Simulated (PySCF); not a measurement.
Computed spin Hamiltonian

Species: C5H8N (doublet state).
Geometry (GFN2-xTB, Å), atoms numbered from 1 in this order:
```
atom  x, y, z in Å
N1     1.657   -1.545    0.920
C2     0.739   -0.761    0.465
C3    -0.562   -1.184    0.186
C4    -1.406   -0.082   -0.322
C5    -0.403    1.024   -0.687
C6     0.836    0.727    0.164
H7     2.549   -1.085    1.089
H8    -0.915   -2.185    0.350
H9    -2.030   -0.389   -1.165
H10   -2.091    0.255    0.467
H11   -0.148    0.946   -1.745
H12   -0.802    2.021   -0.508
H13    0.808    1.277    1.109
H14    1.767    0.981   -0.344
```

The hyperfine couplings belong to this conformer and change with its torsions.

As a line formula: `C1CC/C([CH]1)=N\[H]` [radical].

Method used: UKS B3LYP, pcH-1 on C H N, non-relativistic, mean-field spin-orbit, GIAO (PySCF 2.14.0). Isolated species at its GFN2-xTB geometry (one conformer only). Couplings are sensitive to structure, and on GFN2-xTB geometries they can be far from those on DFT ones. Stability of the SCF solution: not tested.

- g1, g2, g3: 2.00215, 2.00308, 2.00506
- g_iso: 2.00343
- Form of g: rhombic: the two nearest values differ by 32 % of g3 − g1
- ⟨S²⟩: 0.7716 (exact 0.7500)
- α and β electrons: 23, 22
- HOMO–LUMO gap, α and β orbitals: 6.70, 4.16 eV
- Basis functions: 230

Hyperfine couplings atom by atom, in MHz; T1 to T3 are the principal values of the dipolar part; ρ(0) is the spin density at the nucleus:

```tsv
atom	isotope	a_iso	T1	T2	T3	Mulliken spin population	ρ(0) (bohr⁻³)
N1	14N	15.3	-21.5	-20.6	42.1	0.47	0.0474
C2	13C	-46.5	-24.4	8.6	15.8	-0.20	-0.0414
C3	13C	61.0	-59.3	-58.3	117.5	0.76	0.0542
C4	13C	-25.5	-2.1	0.8	1.3	-0.06	-0.0227
C5	13C	4.4	-1.0	-0.7	1.7	0.01	0.0040
C6	13C	0.4	-1.2	-0.2	1.4	0.01	0.0003
H7	1H	-31.6	-26.4	-4.6	31.0	-0.02	-0.0071
H8	1H	-46.4	-26.0	-1.8	27.8	-0.03	-0.0104
H9	1H	65.6	-3.8	-2.9	6.7	0.03	0.0147
H10	1H	119.7	-4.5	-2.5	7.0	0.05	0.0268
H11	1H	-1.5	-2.3	-1.7	4.0	0.00	-0.0003
H12	1H	-0.4	-1.6	-1.2	2.8	0.00	-0.0001
H13	1H	-11.8	-2.5	-0.8	3.3	0.00	-0.0026
H14	1H	-4.4	-2.0	-0.9	2.8	0.00	-0.0010
```

The Mulliken spin populations are largest on C3 (+0.76), N1 (+0.47), C2 (-0.20) and C4 (-0.06). The positive populations add up to 1.32 and the negative ones to -0.32, together 2S = 1. The angles at C3 add up to 360.0°, so it is planar; its axial dipolar tensor and the negative coupling of its proton fit spin in a p orbital normal to that plane.

Axes: g2 points within 6° of the C2–C6 bond and g3 points within 14° of the C2–C3 bond.

Under fast tumbling the dipolar parts average out, and these isotropic splittings remain: 2 × 1H (H9/H10, I = 1/2, 3 lines) with 3.30 mT, 1 × 1H (H8, I = 1/2, 2 lines) with 1.66 mT, 1 × 1H (H7, I = 1/2, 2 lines) with 1.13 mT, 1 × 14N (N1, I = 1, 3 lines) with 0.55 mT, 2 × 1H (H13/H14, I = 1/2, 3 lines) with 0.29 mT and 2 × 1H (H11/H12, I = 1/2, 3 lines) with 0.03 mT.

Nuclei that the bonding pattern makes equivalent are averaged, as if the motion that swaps them (rotation, inversion, ring flip) were fast. The 1H value of +92.6 MHz is a mean of couplings from 65.6 to 119.7 MHz in this one geometry, not an average over conformers. The 1H value of -8.1 MHz is a mean of couplings from -11.8 to -4.4 MHz in this one geometry, not an average over conformers.

The 13C coupling of C3 (61.0 MHz) shows only in satellite lines or after enrichment, since that isotope makes up about 1.07 % of natural carbon.

β density exceeds α density at some nuclei, such as C2 (-0.0414), C4 (-0.0227) and H8 (-0.0104), spin density in bohr⁻³. In a single determinant that takes different orbitals for the two spins, that is spin polarisation.

Hardware: one thread, Arm Neoverse V1 (aarch64), on a shared host. Cost: 36 s of wall time (with the writing of density and orbital grids), 0.85 GiB resident at most.
